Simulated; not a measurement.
# Ti$_{6}$B$_{7}$N$_{13}$: short dynamics, then relaxation

A packing of 26 atoms, thrown in at random and pushed apart as soft spheres with like charges further apart (7 B, 13 N, 6 Ti) went through Langevin stages in a fixed cell of 10.18 Å³/atom, at one k point, without spin and with a Fermi–Dirac width of kT (0.05 eV at least). Theory: DFT PBE, scalar-relativistic, plane waves, PAW.

```tsv
thermostat (K)	duration (fs)	friction (1/fs)	cutoff (eV)	mean T (K)	mean P (GPa)	mean square displacement (Å²)
4000	36	0.030	320	5248	9.2	0.50
4000	279	0.030	420	4429	9.3	1.95
2880	222	0.030	420	2790	11.3	0.85
1600	220	0.030	420	1534	4.4	0.41
300	286	0.030	420	325	2.1	0.16
```

Means run over the second half of a stage; pressure includes the kinetic part; displacements count from the stage's start, the atoms' common shift taken off. In so short a run the atoms moved about a bond length or less in the hot stages, so this is an annealed packing, not a quenched equilibrium liquid.

Cell and atoms were then relaxed on coarser meshes and computed once more: Settings: cutoff 420 eV, Γ-centred mesh 5×6×5 on the computed 26-atom cell, Gaussian smearing of 0.10 eV; no spin polarisation.

Question: What structure is left?

Answer: One draw of many: 9.86 Å³/atom with no gap on the mesh, 0.81 eV/atom below the elements' standard states (static lattices, no corrections for gases) (a random packing after short dynamics, relaxed).

Counting as bonded all pairs within 1.2 times the summed covalent radii, but none from a metal cation to another cation:

```csv
atom → neighbour,mean count,mean length (Å),spread (Å)
B → B,0.57,1.88,0.01
B → N,2.71,1.47,0.04
N → B,1.46,1.47,0.04
N → N,0.15,1.45,0.00
N → Ti,2.31,2.12,0.18
Ti → N,5.00,2.12,0.18
```

Angles between all pairs of such bonds at an atom (mean ± spread): 114 ± 18° at B, 109 ± 22° at N, 104 ± 26° at Ti.

```
Ti N B
1.0
     6.43022    0.61796    0.09863
     0.60259    6.09804   -0.05759
     0.10934   -0.07146    6.60140
Ti N B
6 13 7
Cartesian
  4.4563 6.2663 0.0575
  1.7625 2.9771 1.6074
  0.4614 0.1822 1.0628
  5.7993 5.8278 3.4534
  2.5367 5.5472 3.3429
  5.7906 2.4247 5.7822
  3.7898 4.5094 4.5549
  4.8232 4.1851 0.0436
  2.4058 3.6030 6.4471
  6.5125 2.8025 1.0979
  5.0201 4.2449 2.5528
  2.3901 0.6553 1.4702
  3.2950 2.4449 3.0538
  0.9886 5.0636 4.8454
  0.7895 0.1686 5.6011
  4.3389 1.1926 5.0868
  1.1294 4.6927 2.2415
  0.8693 2.5619 4.7548
  4.8845 0.6999 1.7024
  3.5760 1.1428 2.2732
  3.2143 1.3238 4.1141
  5.4485 3.7549 1.2828
  1.4048 3.7538 5.3591
  4.0638 3.6534 3.3900
  3.6641 4.0161 5.9248
  1.4231 1.2151 4.6509
```

The final mesh leaves forces up to 0.19 eV/Å and stresses up to 0.1 GPa: the relaxation ran on a coarser mesh, so the cell's shape, its bonds and its energy belong partly to that mesh.

Cost: 6 runs of about 51 core-minutes in all (earlier runs that led there not counted), on Arm Neoverse V2 (shared hosts).